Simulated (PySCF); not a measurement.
# C₅H₉N: runs on many settings

Aim: see how C₅H₉N (`C=C[C@@H]1N[C@@H]1C`) answers to the choice of functional, basis, grid and SCF options.

Programs: PySCF 2.14.0, with density-fitted response routines of our own. Each step states its level of theory. These are calculated values for one molecule in the gas phase, unless marked as measured. Atoms are numbered from 0 throughout.

## 1. The starting structure

15 atoms, charge 0, multiplicity 1; geometry from: GFN2-xTB.

Bonds of the start (Å): C0–C1 1.32, C1–C2 1.48, C2–N3 1.45, N3–C4 1.44, C4–C5 1.51, C4–C2 1.50, C0–H6 1.08, C0–H7 1.08, C1–H8 1.08, C2–H9 1.09, N3–H10 1.02, C4–H11 1.09, C5–H12 1.09, C5–H13 1.09, C5–H14 1.09.

## 2. Nuclear shieldings: PBE0/pcSseg-1

The job: settings as JSON, then the geometry in Å.

```
{"job": {"kind": "nmr", "xc": "PBE0", "basis": "pcSseg-1"}, "charge": 0, "multiplicity": 1}
C      1.844614     0.712538     0.463758
C      1.387520    -0.496264     0.178458
C      0.324131    -0.829505    -0.790207
N     -0.359570     0.154312    -1.605910
C     -1.110300    -0.480436    -0.550129
C     -1.553632     0.279658     0.673268
H      2.625407     0.862496     1.189162
H      1.479342     1.606088    -0.018122
H      1.807653    -1.360664     0.676664
H      0.500841    -1.764610    -1.315166
H     -0.094684     1.110642    -1.391095
H     -1.846434    -1.189109    -0.920231
H     -2.389993     0.931782     0.424194
H     -1.877236    -0.414887     1.446223
H     -0.742073     0.885949     1.071114
```

Method: GIAO PBE0/pcSseg-1 NMR shielding, non-relativistic, gas phase.

On the command line:

```bash
> OMP_NUM_THREADS=1 python probes_run.py task.json out
```

One launch serves the whole session: the jobs run in the order shown.

Log:

```text
coarse grid: 12072 points
cycle   1  E = -250.2261814273  dE =  8.009e-01  |g| = 3.913e-01  |ddm| = 3.377e+00
cycle   2  E = -250.2289440325  dE = -2.763e-03  |g| = 3.958e-01  |ddm| = 7.208e-01
cycle   3  E = -250.2659644396  dE = -3.702e-02  |g| = 5.805e-02  |ddm| = 3.439e-01
cycle   4  E = -250.2664700150  dE = -5.056e-04  |g| = 2.994e-02  |ddm| = 6.424e-02
cycle   5  E = -250.2666714783  dE = -2.015e-04  |g| = 6.804e-03  |ddm| = 2.924e-02
cycle   6  E = -250.2666809023  dE = -9.424e-06  |g| = 2.504e-03  |ddm| = 7.851e-03
final grid: 115384 points
cycle   7  E = -250.3017949073  dE = -3.821e-05  |g| = 9.381e-03  |ddm| = 3.242e-02
cycle   8  E = -250.3017811190  dE =  1.379e-05  |g| = 1.203e-02  |ddm| = 1.871e-02
cycle   9  E = -250.3018164522  dE = -3.533e-05  |g| = 1.747e-03  |ddm| = 1.102e-02
cycle  10  E = -250.3018172206  dE = -7.684e-07  |g| = 2.532e-04  |ddm| = 1.448e-03
cycle  11  E = -250.3018172327  dE = -1.216e-08  |g| = 1.242e-04  |ddm| = 2.922e-04
cycle  12  E = -250.3018172361  dE = -3.311e-09  |g| = 3.023e-05  |ddm| = 1.250e-04
cycle  13  E = -250.3018172362  dE = -1.934e-10  |g| = 4.549e-06  |ddm| = 3.438e-05
converged SCF energy = -250.3018172362

GIAO shielding tensors (ppm)
atom      isotropic    diamagn.    paramagn.     s11        s22        s33       span
  0 C       69.641     255.807    -186.166    -45.146     77.837    176.233    221.379
  1 C       42.876     255.481    -212.605    -75.986     45.399    159.216    235.202
  2 C      148.724     250.703    -101.979    113.218    138.065    194.888     81.671
  3 N      226.070     322.151     -96.081    154.122    250.777    273.311    119.189
  4 C      150.983     252.200    -101.217    112.475    151.817    188.656     76.182
  5 C      171.919     248.189     -76.269    157.222    168.038    190.498     33.276
  6 H       26.261      29.349      -3.088     23.678     25.294     29.812      6.134
  7 H       27.023      32.828      -5.805     23.186     25.243     32.640      9.454
  8 H       25.182      31.209      -6.027     23.214     25.172     27.162      3.948
  9 H       29.220      30.693      -1.473     21.817     26.934     38.910     17.093
 10 H       31.786      34.663      -2.877     25.749     28.182     41.427     15.678
 11 H       29.651      31.014      -1.363     22.556     27.158     39.241     16.685
 12 H       30.330      29.238       1.092     25.994     27.786     37.211     11.217
 13 H       30.606      29.800       0.806     25.969     27.341     38.508     12.540
 14 H       31.158      31.688      -0.530     25.772     31.944     35.759      9.987
```

Wall time 16 s (1 thread of AMD EPYC 7B13, shared host); peak memory 0.71 GiB.

The references, computed at this level on geometries of the same kind, shield at (ppm): ¹H TMS 31.72, ¹³C TMS 186.9, ¹⁵N NH3 267.7. Their shielding less the atom's gives the shift. The references are single molecules in the gas phase, so shifts against H2O, NH3, PH3, H3PO4 or CFCl3 are not on the usual liquid scales and can be off by tens of ppm. Atoms listed in one row are averaged.

| atoms | environment | σ (ppm) | δ (ppm) | δ scaled to CDCl3 |
| --- | --- | --- | --- | --- |
| C1 | alkene CH | 42.9 | 144.0 | 138.7 |
| C0 | terminal =CH2 carbon | 69.6 | 117.3 | 112.6 |
| C2 | aziridine ring carbon | 148.7 | 38.2 | 35.4 |
| C4 | aziridine ring carbon | 151.0 | 35.9 | 33.2 |
| C5 | methyl carbon | 171.9 | 15.0 | 12.7 |
| H8 | hydrogen on an alkene CH | 25.18 | 6.53 | 6.27 |
| H6 | hydrogen on a terminal =CH2 carbon | 26.26 | 5.46 | 5.25 |
| H7 | hydrogen on a terminal =CH2 carbon | 27.02 | 4.69 | 4.53 |
| H9 | hydrogen on an aziridine ring carbon | 29.22 | 2.50 | 2.46 |
| H11 | hydrogen on an aziridine ring carbon | 29.65 | 2.07 | 2.05 |
| H12, H13, H14 | hydrogen on a methyl carbon | 30.70 | 1.02 | 1.07 |
| H10 | hydrogen on an amine nitrogen | 31.79 | -0.07 | – |
| N3 | amine nitrogen | 226.1 | 41.7 | – |

The scaled column applies a straight-line fit of computed shieldings to shifts measured in CDCl3 (root-mean-square error 0.16 ppm for H, 1.9 ppm for C).

The run also stored atomic charges by several schemes (e):

| atoms | Mulliken | IAO | Hirshfeld | ESP fit |
| --- | --- | --- | --- | --- |
| C0 | -0.17 | -0.33 | -0.11 | -0.43 |
| C1 | -0.17 | -0.14 | -0.04 | -0.03 |
| C2 | -0.06 | -0.06 | -0.01 | 0.00 |
| N3 | -0.36 | -0.43 | -0.20 | -0.67 |
| C4 | -0.16 | -0.02 | 0.01 | 0.17 |
| C5 | -0.20 | -0.44 | -0.12 | -0.50 |

Mayer bond orders: C0–C1 1.95, C1–C2 1.05, C2–N3 0.96, N3–C4 0.94, C4–C5 1.05, C4–C2 0.93.

Ring of atoms C2, N3, C4: NICS(0) -45.7, NICS(1) -7.1, NICS(1)zz -20.9 ppm (means of both faces; NICS(1) differs between them: -5.5 and -8.8). The ring holds saturated atoms, so no π current runs round it: these values come from its σ bonds, any local π bonds and neighbouring rings, and say nothing of aromaticity.

In rings of three or four atoms NICS is ruled by the nearby σ bonds, so it says little on aromaticity.

## 3. Ultraviolet spectrum: PBE0/def2-SVPD

The job, as its differences from that of step 2:

```diff
@@ -1,2 +1,2 @@
-{"job": {"kind": "nmr", "xc": "PBE0", "basis": "pcSseg-1"}, "charge": 0, "multiplicity": 1}
+{"job": {"kind": "uv", "xc": "PBE0", "basis": "def2-SVPD", "nstates": 6, "ntriplets": 2}, "charge": 0, "multiplicity": 1}
 C      1.844614     0.712538     0.463758
```

With the program's defaults for keys left out, this is: TDDFT PBE0/def2-SVPD, vertical, gas phase, core orbitals frozen in the response.

Log:

```text
coarse grid: 12072 points
cycle   1  E = -250.0965509980  dE =  7.414e-01  |g| = 3.716e-01  |ddm| = 7.145e+00
cycle   2  E = -250.0975027670  dE = -9.518e-04  |g| = 3.859e-01  |ddm| = 3.293e+00
cycle   3  E = -250.1340828854  dE = -3.658e-02  |g| = 5.874e-02  |ddm| = 1.790e+00
cycle   4  E = -250.1346455457  dE = -5.627e-04  |g| = 2.916e-02  |ddm| = 2.474e-01
cycle   5  E = -250.1348400849  dE = -1.945e-04  |g| = 6.974e-03  |ddm| = 1.038e-01
cycle   6  E = -250.1348506277  dE = -1.054e-05  |g| = 2.319e-03  |ddm| = 2.528e-02
cycle   7  E = -250.1348519203  dE = -1.293e-06  |g| = 5.663e-04  |ddm| = 9.273e-03
final grid: 115384 points
cycle   8  E = -250.1692706690  dE = -4.970e-05  |g| = 7.672e-03  |ddm| = 2.065e-01
cycle   9  E = -250.1692688679  dE =  1.801e-06  |g| = 8.229e-03  |ddm| = 5.280e-02
cycle  10  E = -250.1692863828  dE = -1.751e-05  |g| = 6.792e-04  |ddm| = 2.504e-02
cycle  11  E = -250.1692864789  dE = -9.608e-08  |g| = 2.655e-04  |ddm| = 3.328e-03
cycle  12  E = -250.1692864948  dE = -1.586e-08  |g| = 7.164e-05  |ddm| = 1.208e-03
cycle  13  E = -250.1692864959  dE = -1.150e-09  |g| = 1.608e-05  |ddm| = 4.589e-04
cycle  14  E = -250.1692864960  dE = -5.383e-11  |g| = 5.157e-06  |ddm| = 4.619e-05
converged SCF energy = -250.1692864960

Static polarisability (au): isotropic 66.627, principal 58.466 63.996 77.419

Singlet excitations
state   eV       nm        f      main configurations
  1   5.7179    216.8   0.12340   H->L 0.94
  2   6.4909    191.0   0.03067   H->L+1 0.94
  3   6.7716    183.1   0.01395   H->L+2 0.96
  4   7.2012    172.2   0.00072   H->L+3 0.91
  5   7.2499    171.0   0.12224   H-1->L 0.80
  6   7.4801    165.8   0.01875   H->L+4 0.82

Triplet excitations (Tamm-Dancoff, eV): 4.1896 5.7363
```

Wall time 22 s (1 thread of AMD EPYC 7B13, shared host); peak memory 0.77 GiB.

The orbitals next to the gap, with their largest atomic shares:

| orbital | eV | atoms |
| --- | --- | --- |
| HOMO−3 | -9.54 | C2 24 %, N3 19 %, C5 11 % |
| HOMO−2 | -9.43 | N3 27 %, C4 18 %, C2 11 % |
| HOMO−1 | -8.01 | C1 26 %, C0 25 %, N3 22 % |
| HOMO | -6.73 | N3 38 %, C4 13 %, C0 12 % |
| LUMO | -0.05 | C0 32 %, C1 32 %, C4 6 % |
| LUMO+1 | 0.89 | C0 17 %, C5 16 %, H7 8 % |
| LUMO+2 | 1.21 | H9 14 %, H8 12 %, H7 12 % |

With each of the 6 states as a Gaussian band of 0.4 eV half-width at 1/e, the curve within the window shown has maxima at 216 nm (ε 5,000), 170 nm (ε 5,700) L/(mol cm). Beyond the last state computed it falls off for lack of states. The curve at chosen wavelengths:

| nm | ε (L/mol/cm) |
| --- | --- |
| 159 | 1291 |
| 162 | 2613 |
| 166 | 4637 |
| 169 | 5574 |
| 172 | 5577 |
| 175 | 4813 |
| 179 | 3457 |
| 182 | 2692 |
| 185 | 2240 |
| 189 | 1930 |
| 192 | 1788 |
| 195 | 1726 |
| 198 | 1827 |
| 202 | 2343 |
| 205 | 3003 |
| 208 | 3772 |
| 211 | 4468 |
| 215 | 4993 |
| 218 | 4967 |
| 221 | 4596 |
| 225 | 3732 |
| 228 | 2970 |
| 231 | 2233 |
| 234 | 1594 |
| 238 | 944 |
| 241 | 606 |

Ground-state properties from the same run:

| property | computed |
| --- | --- |
| dipole moment (D) | 1.57 |
| polarisability (Å³) | 9.87 |
| HOMO–LUMO gap (eV) | 6.68 |
| −ε(HOMO) (eV) | 6.73 |

## 4. Excited states and response: B3LYP/def2-SVPD

The job, as its differences from that of step 3:

```diff
@@ -1,2 +1,2 @@
-{"job": {"kind": "uv", "xc": "PBE0", "basis": "def2-SVPD", "nstates": 6, "ntriplets": 2}, "charge": 0, "multiplicity": 1}
+{"job": {"kind": "uv", "xc": "B3LYP", "basis": "def2-SVPD", "nstates": 3, "ntriplets": 5, "tda": true}, "charge": 0, "multiplicity": 1}
 C      1.844614     0.712538     0.463758
```

With the program's defaults for keys left out, this is: TDA B3LYP/def2-SVPD, vertical, gas phase, core orbitals frozen in the response.

Log:

```text
coarse grid: 12072 points
cycle   1  E = -250.3751417052  dE =  7.011e-01  |g| = 4.233e-01  |ddm| = 7.598e+00
cycle   2  E = -250.3636726375  dE =  1.147e-02  |g| = 4.889e-01  |ddm| = 4.153e+00
cycle   3  E = -250.4235630281  dE = -5.989e-02  |g| = 7.093e-02  |ddm| = 2.430e+00
cycle   4  E = -250.4244086448  dE = -8.456e-04  |g| = 3.308e-02  |ddm| = 2.919e-01
cycle   5  E = -250.4246541023  dE = -2.455e-04  |g| = 8.280e-03  |ddm| = 1.331e-01
cycle   6  E = -250.4246684784  dE = -1.438e-05  |g| = 3.010e-03  |ddm| = 2.997e-02
cycle   7  E = -250.4246707064  dE = -2.228e-06  |g| = 7.114e-04  |ddm| = 1.019e-02
final grid: 115384 points
cycle   8  E = -250.4713834029  dE = -5.733e-05  |g| = 5.671e-03  |ddm| = 2.181e-01
cycle   9  E = -250.4713808769  dE =  2.526e-06  |g| = 6.554e-03  |ddm| = 3.804e-02
cycle  10  E = -250.4713920649  dE = -1.119e-05  |g| = 6.304e-04  |ddm| = 1.899e-02
cycle  11  E = -250.4713921388  dE = -7.394e-08  |g| = 3.187e-04  |ddm| = 2.609e-03
cycle  12  E = -250.4713921628  dE = -2.396e-08  |g| = 7.514e-05  |ddm| = 9.802e-04
cycle  13  E = -250.4713921641  dE = -1.298e-09  |g| = 2.473e-05  |ddm| = 2.468e-04
cycle  14  E = -250.4713921642  dE = -1.451e-10  |g| = 6.678e-06  |ddm| = 1.005e-04
converged SCF energy = -250.4713921642

Static polarisability (au): isotropic 67.359, principal 59.188 64.610 78.280

Singlet excitations
state   eV       nm        f      main configurations
  1   5.5946    221.6   0.12562   H->L 0.89, H-1->L 0.09
  2   6.2240    199.2   0.03205   H->L+1 0.96
  3   6.4978    190.8   0.01543   H->L+2 0.97

Triplet excitations (Tamm-Dancoff, eV): 4.2384 5.5808 6.0953 6.3506 6.8315
```

Wall time 17 s (1 thread of AMD EPYC 7B13, shared host); peak memory 0.77 GiB.

In short: HOMO -6.52 eV, LUMO -0.30 eV; lowest singlet 5.59 eV.

## 5. NMR shieldings: BP86/6-31G

The job, as its differences from that of step 4:

```diff
@@ -1,2 +1,2 @@
-{"job": {"kind": "uv", "xc": "B3LYP", "basis": "def2-SVPD", "nstates": 3, "ntriplets": 5, "tda": true}, "charge": 0, "multiplicity": 1}
+{"job": {"kind": "nmr", "xc": "BP86", "basis": "6-31G", "pop": false}, "charge": 0, "multiplicity": 1}
 C      1.844614     0.712538     0.463758
```

Level: GIAO BP86/6-31G NMR shielding, non-relativistic, gas phase.

Log:

```text
coarse grid: 12072 points
cycle   1  E = -250.5404746783  dE =  6.800e-01  |g| = 5.217e-01  |ddm| = 3.626e+00
cycle   2  E = -250.4850865035  dE =  5.539e-02  |g| = 7.048e-01  |ddm| = 1.550e+00
cycle   3  E = -250.6164979457  dE = -1.314e-01  |g| = 9.755e-02  |ddm| = 8.746e-01
cycle   4  E = -250.6183212070  dE = -1.823e-03  |g| = 4.449e-02  |ddm| = 1.470e-01
cycle   5  E = -250.6187982202  dE = -4.770e-04  |g| = 1.288e-02  |ddm| = 6.670e-02
cycle   6  E = -250.6188395827  dE = -4.136e-05  |g| = 3.976e-03  |ddm| = 1.639e-02
cycle   7  E = -250.6188440988  dE = -4.516e-06  |g| = 8.192e-04  |ddm| = 6.699e-03
final grid: 115384 points
cycle   8  E = -250.5515452577  dE = -2.806e-05  |g| = 7.521e-03  |ddm| = 2.981e-02
cycle   9  E = -250.5515323182  dE =  1.294e-05  |g| = 1.014e-02  |ddm| = 1.939e-02
cycle  10  E = -250.5515599857  dE = -2.767e-05  |g| = 1.367e-03  |ddm| = 1.165e-02
cycle  11  E = -250.5515604373  dE = -4.517e-07  |g| = 3.219e-04  |ddm| = 1.669e-03
cycle  12  E = -250.5515604435  dE = -6.150e-09  |g| = 1.191e-04  |ddm| = 5.299e-04
cycle  13  E = -250.5515604471  dE = -3.659e-09  |g| = 2.341e-05  |ddm| = 1.534e-04
cycle  14  E = -250.5515604425  dE =  4.594e-09  |g| = 7.567e-06  |ddm| = 3.639e-05
cycle  15  E = -250.5515604426  dE = -1.609e-11  |g| = 1.136e-06  |ddm| = 9.388e-06
converged SCF energy = -250.5515604426

GIAO shielding tensors (ppm)
atom      isotropic    diamagn.    paramagn.     s11        s22        s33       span
  0 C       92.958     258.244    -165.286     -1.859     94.536    186.197    188.056
  1 C       69.345     251.267    -181.922    -30.368     66.574    171.828    202.196
  2 C      159.583     249.274     -89.691    126.764    151.470    200.515     73.750
  3 N      224.375     328.470    -104.095    155.758    248.365    269.001    113.244
  4 C      159.969     246.778     -86.808    124.956    161.753    193.199     68.244
  5 C      181.992     248.701     -66.709    168.514    178.434    199.029     30.514
  6 H       27.609      29.699      -2.090     25.236     26.994     30.596      5.361
  7 H       28.188      33.460      -5.272     24.910     26.436     33.219      8.309
  8 H       26.386      29.489      -3.103     24.680     26.351     28.127      3.447
  9 H       30.107      29.863       0.243     22.950     28.082     39.288     16.339
 10 H       32.565      34.517      -1.952     27.419     29.524     40.753     13.334
 11 H       30.352      30.429      -0.077     23.452     28.193     39.413     15.961
 12 H       31.630      30.260       1.370     27.644     29.039     38.208     10.563
 13 H       31.801      30.154       1.647     27.580     28.631     39.193     11.613
 14 H       32.407      31.297       1.109     26.900     33.497     36.822      9.922
```

It took 11 s on 1 thread of AMD EPYC 7B13, shared host; peak memory 0.44 GiB.

Key values: δ C1 127.6, C0 104.0, C2 37.4, C4 37.0, H8 6.59, H6 5.37 ppm.

(Continued in part 2 of 2.)
